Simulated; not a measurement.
in.yaml

```yaml
crystal:
  periodic: [false, false, false]
  atoms:
    - {symbol: N, position_ang: [0.000000, 0.000000, 1.427973]}
    - {symbol: C, position_ang: [0.000000, 0.000000, -0.032674]}
    - {symbol: H, position_ang: [0.000000, 0.000000, -1.395299]}
basis:
  gaussian: {orbitals: 6-31G}
magnetization: {spin_polarized: true, initial_magnetization: 0}
hamiltonian: {pseudopotentials: {relativity: scalar}}
correlation: {method: ccsdt, electrons: outside_noble_gas}
accuracy: high
output: {forces: true}
```

```sh
$ dft run in.yaml --threads 1 --pin off --events-out ev --progress --plain --max-ram 2393MiB
```

Log:

```
468 factors; integrals over basis functions are off by at most 2.7e-9 eV
mean field evaluation 1: about -2518.4384 eV, gradient 2.6e1 eV
mean field evaluation 2: about -2518.4427 eV, gradient 2.6e1 eV
mean field evaluation 4: about -2521.9937 eV, gradient 1.7e0 eV
mean field evaluation 8: about -2522.0398 eV, gradient 2.6e-2 eV
mean field evaluation 16: about -2522.0396 eV, gradient 4.6e-5 eV
mean field evaluation 32: about -2523.9855 eV, gradient 8.9e-1 eV
mean field evaluation 64: about -2521.9880 eV, gradient 1.7e0 eV
mean field evaluation 96: about -2519.5800 eV, gradient 8.4e-1 eV
mean field evaluation 128: about -2522.5420 eV, gradient 9.7e-2 eV
mean field evaluation 160: about -2519.5898 eV, gradient 3.5e-1 eV
...
cycle  28  -6.08005158 eV  change    3.4e-8 eV  update   4.9e-8
cycle  29  -6.08005162 eV  change   -4.3e-8 eV  update   2.5e-8
cycle  30  -6.08005169 eV  change   -7.1e-8 eV  update   1.5e-8
cycle  31  -6.08005173 eV  change   -3.8e-8 eV  update   6.4e-9
cycle  32  -6.08005175 eV  change   -2.2e-8 eV  update   3.8e-9
cycle  33  -6.08005176 eV  change   -1.2e-8 eV  update   2.3e-9
cycle  34  -6.08005176 eV  change    4.5e-9 eV  update   1.3e-9
cycle  35  -6.08005175 eV  change    3.2e-9 eV  update  6.2e-10
cycle  36  -6.08005175 eV  change    2.5e-9 eV  update  4.1e-10
cycle  37  -6.08005175 eV  change   4.1e-10 eV  update  2.3e-10
WARN: the results are in doubt because among natural orbitals full CI differs from the method by -0.200 eV
the calculation of the forces begins
Total energy: -2530.08023217 eV, -92.9787335821 hartree
Relativity: scalar
Atom 0 at     0.000000     0.000000     1.427973 Å, force    -0.000000    -0.000000   -11.507941 eV/Å
Atom 1 at     0.000000     0.000000    -0.032674 Å, force     0.000000     0.000000     6.955875 eV/Å
Atom 2 at     0.000000     0.000000    -1.395299 Å, force    -0.000000     0.000000     4.552066 eV/Å
Dipole moment:     0.000000     0.000000    -0.614124 e Å
In doubt: among natural orbitals full CI differs from the method by -0.200 eV
```

Forces (eV/Å):
```
N     0.000   0.000 -11.508
C     0.000   0.000   6.956
H     0.000   0.000   4.552
```

Ran on 1 thread of Arm Neoverse V1, shared host: 9 s wall, 0.15 GiB peak host memory.
